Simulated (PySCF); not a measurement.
**One shape, several levels: C3O2 (carbon suboxide)**

Wanted: a comparison of 6 runs (HF/3-21G, M06-2X/6-311+G**, M06-L/6-311+G**, SVWN5/6-311+G**, wB97M-V/6-311+G**, CCSD(T)/6-311+G**) of C3O2 (carbon suboxide). Input form: a Python script.

The results are computed with PySCF 2.14.0.

3 further runs of the same task are left out: 3 set aside as unsound or not needed.

### Step 1. Starting point

The species is C3O2 (5 atoms), meant as a singlet with charge 0. As SMILES, `O=C=C=C=O`. The O1–C2 distance was set to 2.080 Å, away from the relaxed value. At this shape a bond of the SMILES string is far longer than usual.

Bond lengths: C2–C3 1.272 Å, C3–C4 1.272 Å, C4–O5 1.155 Å. Angles: C2–C3–C4 179.9°, C3–C4–O5 180.0°. A long bond or contact: O1–C2 2.080 Å.

### Step 2. The energy at HF/3-21G (run 1)

File input.xyz:

```xyz
5

O      0.423875    -2.848205     1.733119
C      0.166300    -1.090000     0.652600
C      0.008600    -0.014800    -0.008100
C     -0.146600     1.060500    -0.669200
O     -0.287900     2.037500    -1.269700
```

File job.py:

```python
from pyscf import gto, scf

system = gto.M(
    atom='input.xyz',
    verbose=4,
    max_memory=1860,
    basis='3-21g',
)

mf = scf.RHF(system)
mf.conv_tol = 1e-10
mf.kernel()
if not mf.converged:
    mf = mf.newton().run(mf.mo_coeff, mf.mo_occ)

energy = mf.e_tot
print('Final energy', energy)
```

Launch:

```sh
$ OMP_NUM_THREADS=1 python job.py
```

Log:

```text
PySCF version 2.14.0

[... 67 lines left out ...]
converged SCF energy = -261.574423962717
Final energy -261.57442396271733
```

Run time: 0.56 s. Hardware: 1 thread of Arm Neoverse V2, shared host; peak memory 0.1 GiB.

### Step 3. The energy at M06-2X/6-311+G(d,p) (run 2)

File geometry.xyz:

```xyz
5
C3O2
O      0.423875    -2.848205     1.733119
C      0.166300    -1.090000     0.652600
C      0.008600    -0.014800    -0.008100
C     -0.146600     1.060500    -0.669200
O     -0.287900     2.037500    -1.269700
```

File calc.py:

```python
from pyscf import gto, dft

mol = gto.M(
    atom='geometry.xyz',
    max_memory=1860,
    basis='6-311+g**',
    verbose=3,
)

ks = dft.RKS(mol, xc='m06-2x')
ks.conv_tol = 1e-10
ks.grids.level = 5
ks.kernel()
if not ks.converged:
    ks = ks.newton().run(ks.mo_coeff, ks.mo_occ)

e_tot = ks.e_tot
print('E(%s) = %.9f' % ('M06-2X', e_tot))
```

Launch:

```sh
$ OMP_NUM_THREADS=1 python calc.py
```

Log:

```text
converged SCF energy = -264.401488835194
E(M06-2X) = -264.401488835
```

Run time: 52 s. Hardware: 1 thread of Arm Neoverse V2, shared host; peak memory 0.61 GiB.

Runs 3 to 5 aren't shown in full; the table further down has their settings and results.

### Step 4. The energy at CCSD(T)/6-311+G(d,p) (run 6)

File calc.py:

```python
from pyscf import gto, cc

mol = gto.Mole()
mol.atom = [
    ('O', (0.423875, -2.848205, 1.733119)),
    ('C', (0.166300, -1.090000, 0.652600)),
    ('C', (0.008600, -0.014800, -0.008100)),
    ('C', (-0.146600, 1.060500, -0.669200)),
    ('O', (-0.287900, 2.037500, -1.269700)),
]
mol.basis = '6-311+g**'
mol.verbose = 4
mol.max_memory = 1860
mol.build()

mf = mol.RHF()
mf.conv_tol = 1e-10
mf.kernel()
if not mf.converged:
    mf = mf.newton().run(mf.mo_coeff, mf.mo_occ)

mycc = cc.CCSD(mf, frozen=5)
mycc.kernel()
e_t = mycc.ccsd_t()
energy = mycc.e_tot + e_t
print('Final energy', energy)
```

Launch:

```sh
$ OMP_NUM_THREADS=1 python calc.py
```

Log:

```text
PySCF version 2.14.0

[... 67 lines left out ...]
converged SCF energy = -263.084310303725
[... 12 lines left out ...]
Init t2, MP2 energy = -263.8173724085  E_corr(MP2) -0.733062104775434
[... 20 lines left out ...]
CCSD converged
[... 2 lines left out ...]
Final energy -263.8915092197635
```

It took 1.8 min on 1 thread of Arm Neoverse V2, shared host; peak memory 0.87 GiB.

### Step 5. All runs side by side

```csv
run,level,integration grid,nlc grid,energy (Eh),dipole moment (D) of the reference,HOMO energy (eV),LUMO energy (eV),wall time
1,HF/3-21G,–,–,-261.574424,3.20,-12.32,0.47,0.56 s
2,M06-2X/6-311+G**,5,–,-264.401489,5.41,-9.78,-3.21,52 s
3,M06-L/6-311+G**,5,–,-264.496910,4.96,-6.70,-5.03,49 s
4,SVWN5/6-311+G**,5,–,-262.427492,4.75,-6.77,-5.86,15 s
5,wB97M-V/6-311+G**,5,1,-264.441718,5.55,-10.49,-1.96,97 s
6,CCSD(T)/6-311+G**,–,–,-263.891509,3.64,-12.73,0.07,1.8 min
```

### Step 6. What came out

```
                                          quantity          value
                               run 6: total energy  -263.89151 Eh
       run 6: dipole moment (Hartree–Fock density)         3.64 D
        run 6: HOMO energy (Hartree–Fock orbitals)      -12.73 eV
        run 6: LUMO energy (Hartree–Fock orbitals)        0.07 eV
      run 6: HOMO–LUMO gap (Hartree–Fock orbitals)       12.80 eV
run 6: correlation energy (5 core orbitals frozen)     -807.2 mEh
                             run 6: (T) correction     -49.48 mEh
                              run 6: T1 diagnostic          0.044
```

What this shows: Over runs 1, 2, 3, 4, 5 the dipole moment (its size) runs from 3.20 D (HF/3-21G) to 5.55 D (wB97M-V/6-311+G**). The two ends differ in method and basis. Over runs 1, 2, 3, 4, 5 the HOMO–LUMO gap runs from 0.91 eV (SVWN5/6-311+G**) to 12.79 eV (HF/3-21G). Totals of different functionals can't be ranked against each other. In run 6 the T1 diagnostic is large, so a single reference may not serve. All runs together took 5.3 min, the longest 1.8 min.
